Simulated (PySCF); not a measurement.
Gas-phase reaction: 4 CH3OCH3 + 3 C4H8 (isobutene) ⇌ 2 CH3COOH + 4 C4H10 (n-butane)

Energies from PySCF, thermal terms from the rigid-rotor harmonic-oscillator model, ideal gas at 1 bar. 'Table' is the NASA 1993 thermochemical table (part measured, part estimated). S°(298 K) at PBE0/def2-TZVP differs from the NASA 1993 table for C4H10 (n-butane) (-9 J/mol/K); whether the harmonic model or the table's entry is off was not settled. † marks an energy on the PBE0/def2-TZVP geometry and frequencies; other levels use their own. CCSD(T) freezes the core. 6-31G* has spherical d functions here. All species are closed-shell singlets. B3LYP is the form with VWN-RPA correlation. CCSD(T) isn't extrapolated to the basis-set limit. The harmonic model lacks anharmonicity and excited electronic states, which grow with temperature; levels with a mode under 35 cm⁻¹ are left out. Internal rotation in CH3OCH3, C4H8 (isobutene), CH3COOH, C4H10 (n-butane) is treated as a harmonic vibration of one conformer, which makes the entropy rough.

ΔH° and ΔS° at 298 K: table -580 kJ, -143 J/K; B3LYP/6-31G* -544 kJ, -147 J/K; BLYP/def2-TZVP† -514 kJ, -149 J/K; CCSD(T)/def2-SVP† -625 kJ, -149 J/K.

### Question
With the heat capacities included, give log10 K at 600, 800, 1000, 1400, 1800 K for each.

### Answer
```json
[
 {"T (K)": "600", "table": "43.1", "B3LYP/6-31G*": "39.7", "BLYP/def2-TZVP†": "37.0", "CCSD(T)/def2-SVP†": "46.7"},
 {"T (K)": "800", "table": "30.6", "B3LYP/6-31G*": "27.9", "BLYP/def2-TZVP†": "25.8", "CCSD(T)/def2-SVP†": "33.1"},
 {"T (K)": "1000", "table": "23.3", "B3LYP/6-31G*": "20.9", "BLYP/def2-TZVP†": "19.2", "CCSD(T)/def2-SVP†": "25.0"},
 {"T (K)": "1400", "table": "15.0", "B3LYP/6-31G*": "12.9", "BLYP/def2-TZVP†": "11.7", "CCSD(T)/def2-SVP†": "15.8"},
 {"T (K)": "1800", "table": "10.5", "B3LYP/6-31G*": "8.5", "BLYP/def2-TZVP†": "7.5", "CCSD(T)/def2-SVP†": "10.8"}
]
```
Ten kJ in ΔG° is worth 0.87 decades in K at 600 K and 0.29 at 1800 K. Holding ΔH° and ΔS° at their 298 K values would give 9.4 (table), 8.1 (B3LYP/6-31G*), 7.1 (BLYP/def2-TZVP†) at 1800 K.
